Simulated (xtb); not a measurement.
xtb input:

```bash
xtb mol.xyz --gfn 1 --opt tight --chrg 0 --uhf 0
```
mol.xyz:
```
2

Li    -0.00000000    -0.00000000    -0.39768250
H      0.00000000     0.00000000     1.19304749
```

Question: Which total energy does the run end on?

Answer: -0.88340 Eh (GFN1-xTB).
